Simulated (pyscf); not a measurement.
`[FH]` + `[NH2][SiH]([F])[F]` → `[F][SiH]([F])[F]` + `[NH3]`, a four-centre exchange (singlet surface; F–H, N–Si broken, F–Si, H–N formed). Structures and frequencies: ωB97X-D3(BJ)/def2-SVP in PySCF. Energies in kJ/mol from the separated reactants.

Small-basis levels: PySCF, no dispersion term, spherical d functions. AM1 to PM7: differences of heats of formation from MOPAC, which are fitted to 298 K values and so differ in kind from electronic energies by zero-point and thermal terms. GFN2-xTB: tblite. Cost: rough CPU time at the saddle relative to B3LYP/6-31G*, from one job on a shared machine; the MP2 figure leaves out the HF step that it needs first.

| level | barrier | reaction energy | cost |
|---|---|---|---|
| HF/STO-3G | 59.9 | -54.9 | 0.05 |
| HF/6-31G* | 56.8 | -112.9 | 0.10 |
| MP2/6-31G* | 1.7 | -112.5 | 0.1 |
| BP86/6-31G* | -30.2 | -117.3 | – |
| PBE/6-31G* | -40.4 | -117.9 | – |
| B3LYP/STO-3G | -88.1 | -86.0 | 0.5 |
| B3LYP/3-21G | -86.0 | -81.9 | 0.6 |
| B3LYP/LANL2DZ | 2.2 | -8.2 | 0.7 |
| M06-2X/6-31G* | -14.8 | -109.0 | 2 |
| B3LYP/6-311+G** | 39.5 | -62.3 | 2 |
| GFN2-xTB | 31.6 | -106.5 | – |
| PM6 | 87.0 | -72.1 | – |
| ωB97M-D3(BJ)/def2-TZVP | 22.4 | -83.2 | – |

Against the last row the barrier runs from -110.4 (B3LYP/STO-3G) to +64.7 kJ/mol (PM6). At BP86/6-31G*, PBE/6-31G*, B3LYP/STO-3G, B3LYP/3-21G, M06-2X/6-31G* this geometry lies under the separated reactants (at B3LYP/STO-3G and B3LYP/3-21G under the separated products too), so the entry may be no barrier of that level: it is a single point on another level's saddle. ωB97M-D3(BJ)/def2-TZVP has limits of its own. On the reactant side the descent ends in a complex, 31.8 kJ/mol under the separated species and 54.3 kJ/mol under the saddle at ωB97X-D3(BJ)/def2-TZVP. On the product side the descent ends in an adduct with a N–Si contact, 31.7 kJ/mol under the separated species and 134.2 kJ/mol under the saddle at ωB97X-D3(BJ)/def2-TZVP. What is counted as broken (N–Si) persists as a longer contact in the product adduct; parting that adduct is a step of its own. This is the saddle that the search found; another between the same sides may lie lower.
